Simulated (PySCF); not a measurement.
Saddle point of C₂H₃Cl₂F, closed shell (C₂H₃Cl₂F (CC(F)(Cl)Cl) → C₂H₂Cl₂ (C=C(Cl)Cl) + HF; bonds formed: F1–H8; bonds broken: F1–C2, C5–H8), PBE0-D4/def2-TZVP structure:

```tsv
atom	x (Å)	y (Å)	z (Å)
F1	-0.6602	-1.0049	1.3228
C2	-0.1811	-0.3633	-0.5118
Cl3	0.7394	-1.6883	-1.0281
Cl4	-1.7391	-0.2520	-1.1667
C5	0.4247	0.7431	0.1186
H6	1.5077	0.7617	0.1051
H7	-0.0896	1.6903	0.0107
H8	-0.0019	0.1136	1.1493
```

Energies are electronic, without zero-point energy. Barriers and step energies count from the start structure reached by relaxing down the imaginary mode; all methods use the PBE0-D4 structures, on which another method's saddle can fall below an end. PySCF 2.14 with density fitting (its default auxiliary sets; JK sets also for MP2 and CCSD(T)); basis: def2-TZVPP, with def2-QZVPP for the basis limit; cores frozen in the correlated methods. B3LYP uses VWN-RPA correlation. Extrapolation: Hartree–Fock as exp(−7.88 √X), correlation as X^−2.97.

```tsv
method	barrier (kJ/mol)	step energy (kJ/mol)
SPW92	?	93.8
PBE-D4	239.3	67.4
r2SCAN-D4	262.3	79.6
PBE0-D4	278.0	77.5
B3LYP-D4	?	63.8
BHLYP-D4	?	77.1
wB97M-V	284.8	79.0
HF	362.1	78.0
MP2	288.5	61.4
CCSD	312.2	68.2
CCSD(T)	294.8	65.2
```

(1) Fill in the withheld barriers. (To be estimated.)

The T1 diagnostic stays at or below 0.019.

## Answers

(1) By the calculation: BHLYP-D4 309.3; SPW92 236.5; B3LYP-D4 268.4 kJ/mol. Each is the energy of the saddle less that of the start structure, by the same method.

For comparison, the barrier by CCSD(T) at an estimated basis limit (MP2 extrapolated from triple and quadruple zeta, plus CCSD(T) − MP2 in triple zeta) is 290.6 kJ/mol.

For scale, one of the runs: CCSD(T)/def2-TZVPP, 219 basis functions, launched by `OMP_NUM_THREADS=4 python run.py`. The run took 21 min on 4 CPU threads of an Intel Xeon (shared host), with 4 GiB of host memory at its peak.
